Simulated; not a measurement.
This concerns the cohesive energy of Re (hcp, P6₃/mmc) (energy to part it into free atoms). Reaction: Re (hcp) → Re (atom). The value is per atom of the solid.

Re (hcp, P6₃/mmc), 2 atoms in the cell; spin state with PBE: run without spin, k-point mesh 24×24×14 on the run's own vectors.
```cif
data_Re2
_chemical_formula_sum 'Re2'
_space_group_name_H-M_alt 'P63/mmc'
_space_group_IT_number 194
_space_group_name_Hall '-P 6c 2c'
_cell_length_a 2.77658
_cell_length_b 2.77658
_cell_length_c 4.48072
_cell_angle_alpha 90.000
_cell_angle_beta 90.000
_cell_angle_gamma 120.000
loop_
_atom_site_label
_atom_site_type_symbol
_atom_site_symmetry_multiplicity
_atom_site_Wyckoff_symbol
_atom_site_fract_x
_atom_site_fract_y
_atom_site_fract_z
_atom_site_occupancy
Re1 Re 2 c 0.33333 0.66667 0.25000 1
```

An isolated Re atom (sextet) in a box of 11 × 11 × 12 Å.

All numbers come from an electronic-structure code, plane waves with PAW, its PAW set soft_1, cutoff 420 eV, 500 eV for r2SCAN. The structures are at rest with PBE; other levels are single points on them. Neutral cells; Fermi-Dirac smearing of at most 0.10 eV in the solids, energies taken to zero width. The lattices are those relaxed with PBE, so at other levels the solids can be strained, which adds to the spread. A dispersion term (D3(BJ), or D4 for r2SCAN) was computed beside these levels and is taken off wherever the name lacks it. No zero-point or thermal terms. Spin-orbit coupling is left out.

Q: What is the computed value (r2SCAN)?

A: 7.53 eV/atom, for Re (hcp) → Re (atom).

Q: What do the other levels give, and how wide is the spread?

A: 
```csv
Level,value (eV/atom),less r2SCAN
PBE,7.83,0.30
```

The levels span 0.30 eV/atom, from r2SCAN (7.53) to PBE (7.83).
